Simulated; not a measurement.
Energy landscape of CH2, singlet (an excited state: the ground state is a triplet): symmetric bend, bond length relaxed. Scanned: H-C-H angle. Other coordinates (C-H bond length) were minimised at PBE0/def2-TZVP.

Methods: RKS-PBE/aug-cc-pVDZ = restricted PBE/aug-cc-pVDZ; FCI/aug-cc-pVDZ = full CI/aug-cc-pVDZ, frozen core.

Energies relative to the lowest point of each profile, in kcal/mol; the last columns give the error against full CI:

| a / ° | RKS-PBE/aug-cc-pVDZ | FCI/aug-cc-pVDZ | RKS-PBE/aug-cc-pVDZ − FCI/aug-cc-pVDZ |
|---|---|---|---|
| 172.39 | 31.2 | 28.0 | 3.3 |
| 165.21 | 29.3 | 27.0 | 2.3 |
| 156.68 | 25.7 | 24.5 | 1.2 |
| 148.54 | 21.2 | 20.7 | 0.5 |
| 138.18 | 14.8 | 14.5 | 0.3 |
| 133.16 | 11.7 | 11.5 | 0.3 |
| 125.13 | 7.2 | 6.9 | 0.3 |
| 115.66 | 2.9 | 2.6 | 0.3 |
| 107.81 | 0.7 | 0.4 | 0.3 |
| 98.19 | 0.0 | 0.0 | 0.0 |
| 90.65 | 1.3 | 1.6 | -0.3 |
| 84.58 | 3.6 | 4.1 | -0.6 |
| 77.18 | 8.1 | 9.0 | -0.9 |
| 66.65 | 17.7 | 19.3 | -1.5 |
| 60 | 25.9 | 27.9 | -2.0 |

RKS-PBE/aug-cc-pVDZ is furthest from FCI/aug-cc-pVDZ at 172.39 (3.3 kcal/mol, above); its mean absolute error over the points is 0.9 kcal/mol.

The scan ran from 180.0 to 60.0; beyond the range shown the relaxed coordinates jump or full CI changes its symmetry label.
